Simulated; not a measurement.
## Energy of Ga in a hypothetical graphite-type structure (space group No. 194) less that of α-phase Ga, by level of theory

No measured value is used here.

| level (code) | value (meV/atom) |
|---|---|
| PBE | … |
| PBEsol | 174 |
| PBE-D3(BJ) | 171 |

Complete the blanks.


- PBE, value (meV/atom): 138

Each level is taken at its own relaxed cell. The program's density-functional and Hartree–Fock values are scalar-relativistic unless marked +SOC, with PAW data made under PBE.
